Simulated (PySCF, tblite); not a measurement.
# C₃H₉F₃NP, a complex of two parts: infrared bands, NMR shifts and interaction energy, part 2 of 3

tblite 0.8.0 and PySCF 2.14.0. Atoms count from 0, parts from 1. Earlier steps stand in the parts before.

## Step 5: Counterpoise and decomposition: PBE0-D3(BJ)/def2-SVPD

What the job is given:

```
{"job": {"kind": "inter", "xc": "PBE0", "basis": "def2-SVPD", "disp": "d3bj", "pairs": false}, "charge": 0, "multiplicity": 1, "parts": [{"atoms": "0-3", "charge": 0, "multiplicity": 1}, {"atoms": "4-16", "charge": 0, "multiplicity": 1}]}
F      0.643720    -1.222257     0.298977
P      1.366783    -0.039668     1.192684
F      1.858331     0.667536    -0.162564
F     -0.037053     0.735195     1.279272
C      1.701461     3.107226     1.498586
N      2.140058     1.869705     2.117438
C      3.581426     1.720689     2.037264
C      1.688106     1.778466     3.493361
H      0.615720     3.168113     1.539540
H      2.009491     3.117480     0.454974
H      2.124179     3.983047     2.002544
H      3.891524     1.766245     0.995018
H      4.102497     2.503470     2.597985
H      3.861913     0.747793     2.438746
H      0.601771     1.841737     3.521612
H      1.989424     0.815665     3.903334
H      2.106479     2.577896     4.113734
```

Level: PBE0-D3(BJ)/def2-SVPD interaction energy, counterpoise and uncorrected, gas phase.

Log:

```text
part 1, own basis, geometry of the cluster
coarse grid: 4888 points
cycle   1  E = -640.0534754907  dE =  4.074e-01  |g| = 7.676e-01  |ddm| = 2.208e+00
cycle   2  E = -639.8726477295  dE =  1.808e-01  |g| = 1.301e+00  |ddm| = 1.519e+00
cycle   3  E = -640.1633237079  dE = -2.907e-01  |g| = 5.094e-02  |ddm| = 8.695e-01
cycle   4  E = -640.1636652729  dE = -3.416e-04  |g| = 2.943e-02  |ddm| = 7.466e-02
cycle   5  E = -640.1637849778  dE = -1.197e-04  |g| = 1.227e-02  |ddm| = 2.447e-02
cycle   6  E = -640.1638103973  dE = -2.542e-05  |g| = 3.731e-04  |ddm| = 8.530e-03
cycle   7  E = -640.1638104502  dE = -5.290e-08  |g| = 1.384e-04  |ddm| = 7.983e-04
final grid: 46744 points
cycle   8  E = -640.2353190002  dE = -7.573e-06  |g| = 1.139e-03  |ddm| = 1.778e-02
cycle   9  E = -640.2353189269  dE =  7.337e-08  |g| = 1.403e-03  |ddm| = 1.981e-03
cycle  10  E = -640.2353192393  dE = -3.124e-07  |g| = 2.952e-04  |ddm| = 1.051e-03
cycle  11  E = -640.2353192548  dE = -1.548e-08  |g| = 3.202e-05  |ddm| = 3.047e-04
cycle  12  E = -640.2353192550  dE = -2.060e-10  |g| = 8.194e-06  |ddm| = 3.382e-05
converged SCF energy = -640.2353192550

part 2, own basis, geometry of the cluster
coarse grid: 9904 points
cycle   1  E = -174.0941444240  dE =  1.774e-01  |g| = 2.822e-01  |ddm| = 4.447e+00
cycle   2  E = -174.0916041224  dE =  2.540e-03  |g| = 3.139e-01  |ddm| = 1.103e+00
cycle   3  E = -174.1174896062  dE = -2.589e-02  |g| = 5.203e-02  |ddm| = 5.180e-01
cycle   4  E = -174.1179545608  dE = -4.650e-04  |g| = 2.120e-02  |ddm| = 7.831e-02
cycle   5  E = -174.1180446147  dE = -9.005e-05  |g| = 3.714e-03  |ddm| = 3.087e-02
cycle   6  E = -174.1180476008  dE = -2.986e-06  |g| = 6.086e-04  |ddm| = 1.138e-02
final grid: 92968 points
cycle   7  E = -174.1404711438  dE = -3.354e-05  |g| = 7.776e-03  |ddm| = 8.400e-02
cycle   8  E = -174.1404663349  dE =  4.809e-06  |g| = 8.911e-03  |ddm| = 2.414e-02
cycle   9  E = -174.1404871484  dE = -2.081e-05  |g| = 9.605e-04  |ddm| = 1.182e-02
cycle  10  E = -174.1404873376  dE = -1.892e-07  |g| = 1.825e-04  |ddm| = 1.390e-03
cycle  11  E = -174.1404873442  dE = -6.634e-09  |g| = 2.916e-05  |ddm| = 3.966e-04
cycle  12  E = -174.1404873444  dE = -2.032e-10  |g| = 6.215e-06  |ddm| = 1.124e-04
converged SCF energy = -174.1404873444

part 1, own basis, relaxed alone
coarse grid: 4888 points
cycle   1  E = -640.0696204258  dE =  4.617e-01  |g| = 7.384e-01  |ddm| = 2.289e+00
cycle   2  E = -639.9320497248  dE =  1.376e-01  |g| = 1.183e+00  |ddm| = 1.413e+00
cycle   3  E = -640.1681582225  dE = -2.361e-01  |g| = 4.341e-02  |ddm| = 7.936e-01
cycle   4  E = -640.1684966487  dE = -3.384e-04  |g| = 9.284e-03  |ddm| = 6.578e-02
cycle   5  E = -640.1685129800  dE = -1.633e-05  |g| = 5.374e-04  |ddm| = 1.096e-02
cycle   6  E = -640.1685130784  dE = -9.847e-08  |g| = 3.205e-04  |ddm| = 1.274e-03
final grid: 46744 points
cycle   7  E = -640.2405114203  dE = -7.525e-06  |g| = 1.011e-03  |ddm| = 1.907e-02
cycle   8  E = -640.2405115014  dE = -8.103e-08  |g| = 9.053e-04  |ddm| = 2.137e-03
cycle   9  E = -640.2405116351  dE = -1.338e-07  |g| = 3.344e-04  |ddm| = 9.884e-04
cycle  10  E = -640.2405116532  dE = -1.807e-08  |g| = 3.462e-05  |ddm| = 2.592e-04
cycle  11  E = -640.2405116534  dE = -1.633e-10  |g| = 1.893e-05  |ddm| = 3.689e-05
converged SCF energy = -640.2405116534

part 2, own basis, relaxed alone
coarse grid: 9904 points
cycle   1  E = -174.0952973068  dE =  1.801e-01  |g| = 2.803e-01  |ddm| = 4.430e+00
cycle   2  E = -174.0924965453  dE =  2.801e-03  |g| = 3.135e-01  |ddm| = 1.073e+00
cycle   3  E = -174.1183417991  dE = -2.585e-02  |g| = 5.165e-02  |ddm| = 5.046e-01
cycle   4  E = -174.1188005723  dE = -4.588e-04  |g| = 2.096e-02  |ddm| = 7.612e-02
cycle   5  E = -174.1188882966  dE = -8.772e-05  |g| = 3.737e-03  |ddm| = 3.012e-02
cycle   6  E = -174.1188913156  dE = -3.019e-06  |g| = 6.025e-04  |ddm| = 1.123e-02
final grid: 92968 points
cycle   7  E = -174.1410424974  dE = -3.160e-05  |g| = 7.614e-03  |ddm| = 7.986e-02
cycle   8  E = -174.1410377428  dE =  4.755e-06  |g| = 8.749e-03  |ddm| = 2.212e-02
cycle   9  E = -174.1410578510  dE = -2.011e-05  |g| = 9.201e-04  |ddm| = 1.137e-02
cycle  10  E = -174.1410580241  dE = -1.731e-07  |g| = 1.736e-04  |ddm| = 1.288e-03
cycle  11  E = -174.1410580302  dE = -6.037e-09  |g| = 2.699e-05  |ddm| = 4.077e-04
cycle  12  E = -174.1410580304  dE = -1.763e-10  |g| = 5.712e-06  |ddm| = 9.405e-05
converged SCF energy = -174.1410580304

cluster
final grid: 139704 points
cycle   1  E = -814.3902778391  dE = -5.767e-02  |g| = 1.425e-01  |ddm| = 3.981e+00
cycle   2  E = -814.3877995439  dE =  2.478e-03  |g| = 1.872e-01  |ddm| = 4.913e-01
cycle   3  E = -814.3954148707  dE = -7.615e-03  |g| = 2.928e-02  |ddm| = 2.429e-01
cycle   4  E = -814.3955988159  dE = -1.839e-04  |g| = 7.496e-03  |ddm| = 5.795e-02
cycle   5  E = -814.3956111400  dE = -1.232e-05  |g| = 3.902e-03  |ddm| = 1.948e-02
cycle   6  E = -814.3956137328  dE = -2.593e-06  |g| = 7.766e-04  |ddm| = 5.364e-03
cycle   7  E = -814.3956138393  dE = -1.065e-07  |g| = 1.946e-04  |ddm| = 1.852e-03
cycle   8  E = -814.3956138464  dE = -7.127e-09  |g| = 6.524e-05  |ddm| = 2.885e-04
cycle   9  E = -814.3956138471  dE = -7.080e-10  |g| = 2.112e-05  |ddm| = 1.356e-04
converged SCF energy = -814.3956138471

part 1 in the basis of the cluster
final grid: 139704 points
cycle   1  E = -640.2386422538  dE = -3.317e-03  |g| = 3.923e-03  |ddm| = 3.121e+00
cycle   2  E = -640.2386461657  dE = -3.912e-06  |g| = 1.627e-03  |ddm| = 1.490e-01
cycle   3  E = -640.2386463731  dE = -2.074e-07  |g| = 1.286e-03  |ddm| = 7.221e-03
cycle   4  E = -640.2386466435  dE = -2.704e-07  |g| = 2.529e-04  |ddm| = 2.086e-03
cycle   5  E = -640.2386466539  dE = -1.041e-08  |g| = 1.595e-05  |ddm| = 5.751e-04
cycle   6  E = -640.2386466540  dE = -4.752e-11  |g| = 2.772e-06  |ddm| = 8.292e-05
converged SCF energy = -640.2386466540

part 2 in the basis of the cluster
final grid: 139704 points
cycle   1  E = -174.1419777283  dE = -1.490e-03  |g| = 2.721e-03  |ddm| = 1.562e+00
cycle   2  E = -174.1419811839  dE = -3.456e-06  |g| = 7.809e-04  |ddm| = 5.497e-02
cycle   3  E = -174.1419812500  dE = -6.611e-08  |g| = 6.894e-04  |ddm| = 3.109e-03
cycle   4  E = -174.1419813482  dE = -9.822e-08  |g| = 1.082e-04  |ddm| = 8.361e-04
cycle   5  E = -174.1419813509  dE = -2.650e-09  |g| = 4.170e-05  |ddm| = 2.031e-04
cycle   6  E = -174.1419813513  dE = -4.183e-10  |g| = 5.930e-06  |ddm| = 6.591e-05
converged SCF energy = -174.1419813513

Interaction energy (kcal/mol)
  counterpoise      -12.908
  uncorrected       -15.929
  dispersion part    -3.504
  deformation         3.613
  binding            -9.295

Decomposition of the uncorrected value (kcal/mol)
  electrostatic     -54.143
  Pauli              81.254
  orbital           -39.537
  dispersion         -3.504

Charge of each part in the cluster: -0.177 0.177
```

It took 3.2 min on 1 thread of Intel Xeon at 2.50GHz, shared host; peak memory 0.67 GiB.

Contacts at this geometry (a selection, picked against the atoms' radii; other short pairs can be missing):

| atoms | distance (Å) | kind (by distance and angle) | angle (°) |
| --- | --- | --- | --- |
| P1···N5 | 2.26 | pnictogen bond | 168 |

The decomposition goes in steps from the parts' own densities: electrostatics between them unchanged, then the rise on making their orbitals orthogonal (called Pauli here; it holds the exchange-correlation between the parts too, so it can be small or negative at long range), then orbital relaxation, then the dispersion term. Charges of the parts share the cluster's density out in proportion to the parts' own densities.

The SCF energies in the log hold no dispersion term; the tabulated energies do.

The parts:

| part | SMILES | deformation (kcal/mol) | HOMO alone (eV) | charge in the cluster (e) |
| --- | --- | --- | --- | --- |
| 1 | FP(F)F | 3.26 | -9.87 | -0.177 |
| 2 | CN(C)C | 0.35 | -6.16 | 0.177 |

## Step 6: Interaction energy: TPSS-D3(BJ)/def2-SVP

The job, as its differences from that of step 5:

```diff
@@ -1,2 +1,2 @@
-{"job": {"kind": "inter", "xc": "PBE0", "basis": "def2-SVPD", "disp": "d3bj", "pairs": false}, "charge": 0, "multiplicity": 1, "parts": [{"atoms": "0-3", "charge": 0, "multiplicity": 1}, {"atoms": "4-16", "charge": 0, "multiplicity": 1}]}
+{"job": {"kind": "inter", "xc": "TPSS", "basis": "def2-SVP", "disp": "d3bj"}, "charge": 0, "multiplicity": 1, "parts": [{"atoms": "0-3", "charge": 0, "multiplicity": 1}, {"atoms": "4-16", "charge": 0, "multiplicity": 1}]}
 F      0.643720    -1.222257     0.298977
```

Method: TPSS-D3(BJ)/def2-SVP interaction energy, counterpoise and uncorrected, gas phase.

Log:

```text
part 1, own basis, geometry of the cluster
coarse grid: 22312 points
cycle   1  E = -640.4838856417  dE =  5.000e-01  |g| = 9.705e-01  |ddm| = 2.147e+00
cycle   2  E = -639.7779881633  dE =  7.059e-01  |g| = 2.211e+00  |ddm| = 2.093e+00
cycle   3  E = -640.6491808203  dE = -8.712e-01  |g| = 1.094e-01  |ddm| = 1.517e+00
cycle   4  E = -640.6485456086  dE =  6.352e-04  |g| = 1.351e-01  |ddm| = 1.843e-01
cycle   5  E = -640.6516809010  dE = -3.135e-03  |g| = 1.564e-02  |ddm| = 9.548e-02
cycle   6  E = -640.6517429308  dE = -6.203e-05  |g| = 1.041e-03  |ddm| = 1.790e-02
cycle   7  E = -640.6517431396  dE = -2.089e-07  |g| = 7.275e-05  |ddm| = 8.114e-04
final grid: 46744 points
cycle   8  E = -640.6516608755  dE = -1.033e-07  |g| = 3.601e-04  |ddm| = 8.356e-04
cycle   9  E = -640.6516608291  dE =  4.641e-08  |g| = 6.265e-04  |ddm| = 5.842e-04
cycle  10  E = -640.6516608954  dE = -6.626e-08  |g| = 5.330e-05  |ddm| = 4.206e-04
cycle  11  E = -640.6516608958  dE = -4.376e-10  |g| = 2.251e-05  |ddm| = 4.958e-05
converged SCF energy = -640.6516608958

part 2, own basis, geometry of the cluster
coarse grid: 42912 points
cycle   1  E = -174.3282902888  dE =  5.983e-02  |g| = 3.847e-01  |ddm| = 3.360e+00
cycle   2  E = -174.2885647259  dE =  3.973e-02  |g| = 5.484e-01  |ddm| = 1.388e+00
cycle   3  E = -174.3719298228  dE = -8.337e-02  |g| = 8.692e-02  |ddm| = 9.004e-01
cycle   4  E = -174.3733205995  dE = -1.391e-03  |g| = 3.257e-02  |ddm| = 1.059e-01
cycle   5  E = -174.3735356987  dE = -2.151e-04  |g| = 5.955e-03  |ddm| = 3.065e-02
cycle   6  E = -174.3735434581  dE = -7.759e-06  |g| = 8.125e-04  |ddm| = 7.313e-03
final grid: 92968 points
cycle   7  E = -174.3735855540  dE = -1.075e-07  |g| = 7.242e-04  |ddm| = 2.798e-03
cycle   8  E = -174.3735855443  dE =  9.726e-09  |g| = 7.900e-04  |ddm| = 2.141e-03
cycle   9  E = -174.3735856914  dE = -1.471e-07  |g| = 2.137e-04  |ddm| = 1.089e-03
cycle  10  E = -174.3735857008  dE = -9.445e-09  |g| = 1.917e-05  |ddm| = 2.050e-04
cycle  11  E = -174.3735857009  dE = -9.652e-11  |g| = 3.927e-06  |ddm| = 3.008e-05
converged SCF energy = -174.3735857009

part 1, own basis, relaxed alone
coarse grid: 22312 points
cycle   1  E = -640.5032204693  dE =  5.415e-01  |g| = 9.405e-01  |ddm| = 2.191e+00
cycle   2  E = -639.9718297714  dE =  5.314e-01  |g| = 1.985e+00  |ddm| = 1.897e+00
cycle   3  E = -640.6559692968  dE = -6.841e-01  |g| = 4.225e-02  |ddm| = 1.334e+00
cycle   4  E = -640.6565117776  dE = -5.425e-04  |g| = 1.684e-02  |ddm| = 9.109e-02
cycle   5  E = -640.6565873322  dE = -7.555e-05  |g| = 1.161e-03  |ddm| = 2.106e-02
cycle   6  E = -640.6565875408  dE = -2.086e-07  |g| = 5.714e-04  |ddm| = 1.085e-03
final grid: 46744 points
cycle   7  E = -640.6567013474  dE =  1.228e-07  |g| = 1.262e-03  |ddm| = 1.560e-03
cycle   8  E = -640.6567003770  dE =  9.704e-07  |g| = 2.682e-03  |ddm| = 2.629e-03
cycle   9  E = -640.6567016217  dE = -1.245e-06  |g| = 5.931e-05  |ddm| = 1.798e-03
cycle  10  E = -640.6567016221  dE = -3.928e-10  |g| = 2.940e-05  |ddm| = 4.996e-05
converged SCF energy = -640.6567016221

part 2, own basis, relaxed alone
coarse grid: 42912 points
cycle   1  E = -174.3293379121  dE =  6.183e-02  |g| = 3.831e-01  |ddm| = 3.359e+00
cycle   2  E = -174.2887111494  dE =  4.063e-02  |g| = 5.501e-01  |ddm| = 1.382e+00
cycle   3  E = -174.3726142152  dE = -8.390e-02  |g| = 8.669e-02  |ddm| = 8.986e-01
cycle   4  E = -174.3739992366  dE = -1.385e-03  |g| = 3.232e-02  |ddm| = 1.051e-01
cycle   5  E = -174.3742105365  dE = -2.113e-04  |g| = 6.002e-03  |ddm| = 3.044e-02
cycle   6  E = -174.3742184302  dE = -7.894e-06  |g| = 8.116e-04  |ddm| = 7.375e-03
final grid: 92968 points
cycle   7  E = -174.3742643768  dE = -1.110e-07  |g| = 7.247e-04  |ddm| = 3.005e-03
cycle   8  E = -174.3742643556  dE =  2.112e-08  |g| = 8.232e-04  |ddm| = 2.220e-03
cycle   9  E = -174.3742645135  dE = -1.579e-07  |g| = 2.256e-04  |ddm| = 1.158e-03
cycle  10  E = -174.3742645241  dE = -1.060e-08  |g| = 1.699e-05  |ddm| = 2.206e-04
cycle  11  E = -174.3742645242  dE = -7.680e-11  |g| = 3.793e-06  |ddm| = 2.674e-05
converged SCF energy = -174.3742645242

cluster
final grid: 139704 points
cycle   1  E = -815.0342965165  dE = -5.257e-02  |g| = 1.866e-01  |ddm| = 1.301e+00
cycle   2  E = -815.0152452463  dE =  1.905e-02  |g| = 3.543e-01  |ddm| = 6.018e-01
cycle   3  E = -815.0434848580  dE = -2.824e-02  |g| = 3.837e-02  |ddm| = 3.509e-01
cycle   4  E = -815.0438685997  dE = -3.837e-04  |g| = 1.185e-02  |ddm| = 6.097e-02
cycle   5  E = -815.0438913787  dE = -2.278e-05  |g| = 5.376e-03  |ddm| = 1.393e-02
cycle   6  E = -815.0438962199  dE = -4.841e-06  |g| = 8.868e-04  |ddm| = 4.274e-03
cycle   7  E = -815.0438963500  dE = -1.301e-07  |g| = 3.799e-04  |ddm| = 9.173e-04
cycle   8  E = -815.0438963757  dE = -2.577e-08  |g| = 1.013e-04  |ddm| = 3.518e-04
cycle   9  E = -815.0438963776  dE = -1.809e-09  |g| = 2.947e-05  |ddm| = 1.024e-04
cycle  10  E = -815.0438963778  dE = -2.055e-10  |g| = 3.145e-06  |ddm| = 3.243e-05
converged SCF energy = -815.0438963778

part 1 in the basis of the cluster
final grid: 139704 points
cycle   1  E = -640.6604153673  dE = -8.756e-03  |g| = 2.781e-02  |ddm| = 4.935e-01
cycle   2  E = -640.6601262400  dE =  2.891e-04  |g| = 5.015e-02  |ddm| = 4.942e-02
cycle   3  E = -640.6605474118  dE = -4.212e-04  |g| = 3.548e-03  |ddm| = 3.203e-02
cycle   4  E = -640.6605499125  dE = -2.501e-06  |g| = 1.262e-03  |ddm| = 4.973e-03
cycle   5  E = -640.6605501268  dE = -2.144e-07  |g| = 6.445e-04  |ddm| = 1.332e-03
cycle   6  E = -640.6605502008  dE = -7.396e-08  |g| = 4.617e-05  |ddm| = 4.917e-04
cycle   7  E = -640.6605502012  dE = -4.632e-10  |g| = 1.202e-05  |ddm| = 6.619e-05
converged SCF energy = -640.6605502012

part 2 in the basis of the cluster
final grid: 139704 points
cycle   1  E = -174.3767837624  dE = -3.202e-03  |g| = 1.586e-02  |ddm| = 2.460e-01
cycle   2  E = -174.3766697298  dE =  1.140e-04  |g| = 2.800e-02  |ddm| = 4.618e-02
cycle   3  E = -174.3768412547  dE = -1.715e-04  |g| = 1.667e-03  |ddm| = 3.025e-02
cycle   4  E = -174.3768419170  dE = -6.623e-07  |g| = 5.384e-04  |ddm| = 2.670e-03
cycle   5  E = -174.3768419859  dE = -6.887e-08  |g| = 1.560e-04  |ddm| = 6.888e-04
cycle   6  E = -174.3768419922  dE = -6.333e-09  |g| = 2.734e-05  |ddm| = 2.051e-04
cycle   7  E = -174.3768419924  dE = -2.052e-10  |g| = 2.913e-06  |ddm| = 3.777e-05
converged SCF energy = -174.3768419924

Interaction energy (kcal/mol)
  counterpoise       -9.046
  uncorrected       -16.670
  dispersion part    -4.964
  deformation         3.583
  binding            -5.463

Decomposition of the uncorrected value (kcal/mol)
  electrostatic     -44.900
  Pauli              72.206
  orbital           -39.012
  dispersion         -4.964

Charge of each part in the cluster: -0.177 0.177
```

Wall time 2.8 min (1 thread of Intel Xeon at 2.50GHz, shared host); peak memory 0.59 GiB.

Counterpoise interaction energy: -9.05 kcal/mol.

(Continued in part 3 of 3.)
